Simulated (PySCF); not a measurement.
Computed spectra and the visible range. Vertical TDDFT excitations of isolated species (PySCF; the level stands beside each; core orbitals frozen in the response), one conformer each, no solvent. Relativistic effects are left out although some hold elements past zinc. Ions are computed without counter-ions or solvent.

1. `C=N[C@@H]1C[O][GeH2][O]1`
2. `C[C@H]1[C@H]2C=C[C@@H]1C=C2`
3. `[C+]C#C` [singlet]
4. `C1=CC=CC21[C@@H](C)C2`
5. `OB(O)c1ccncc1`
6. `[Na][Na]`

Problem. For which of them does the calculation put a singlet between 380 and 750 nm?

Solution. 3 and 6.

1. (CAM-B3LYP/def2-SVPD on a PBE0-D3(BJ)/def2-SVP geometry) 245 nm (f 0.001); 189 nm (f 0.002); 179 nm (f 0.004); 171 nm (f 0.049); 169 nm (f 0.012).
2. (PBE0/def2-SVPD on a PBE0-D3(BJ)/def2-SVP geometry) 250 nm (f 0.000); 217 nm (f 0.011); 197 nm (f 0.018); 181 nm (f 0.120); 179 nm (f 0.021).
3. (PBE0/def2-SVPD on a PBE0-D3(BJ)/def2-SVP geometry) 396 nm (f 0.019 summed over 2 states); 329 nm (f 0.000); 305 nm (f 0.000 summed over 2 states); 152 nm (f 0.855); 126 nm (f 0.026 summed over 2 states). 2 computed singlets (S1 to S2) lie in the visible range (380 to 750 nm), the largest f among them at 396 nm, f = 0.0095; light of that wavelength is violet, and its complementary colour is yellow-green; a Tamm–Dancoff triplet lies at 455 nm, without intensity as long as spin–orbit coupling is left out.
4. (PBE0/def2-SVPD on a PBE0-D3(BJ)/def2-SVP geometry) 261 nm (f 0.053); 209 nm (f 0.187); 207 nm (f 0.016); 193 nm (f 0.010); 189 nm (f 0.012).
5. (wB97X-D/def2-SVPD on a PBE0-D3(BJ)/def2-SVP geometry) 266 nm (f 0.004); 235 nm (f 0.054); 232 nm (f 0.000); 200 nm (f 0.025); 176 nm (f 0.707).
6. (CAM-B3LYP/aug-cc-pVTZ on a PBE0-D3(BJ)/def2-TZVP geometry) 588 nm (f 0.634); 468 nm (f 1.099 summed over 2 states); 411 nm (f 0.000); 384 nm (f 0.000 summed over 2 states); 376 nm (f 0.000). 6 computed singlets (S1 to S6) lie in the visible range (380 to 750 nm), the largest f among them at 588 nm, f = 0.634; light of that wavelength is yellow, and its complementary colour is blue; a Tamm–Dancoff triplet lies at 696 nm, without intensity as long as spin–orbit coupling is left out.

Wall-clock times: TDDFT CAM-B3LYP/aug-cc-pVTZ (2 atoms), 3.4 s; TDDFT PBE0/def2-SVPD (3 runs, 4 to 18 atoms), 4.7 to 71 s each; TDDFT wB97X-D/def2-SVPD (15 atoms), 3.6 min; TDDFT CAM-B3LYP/def2-SVPD (14 atoms), 6.2 min. They ran on one thread of various Arm Neoverse processors (where recorded). The times give a sense of scale, and aren't a controlled comparison. Some hosts were shared with other jobs.
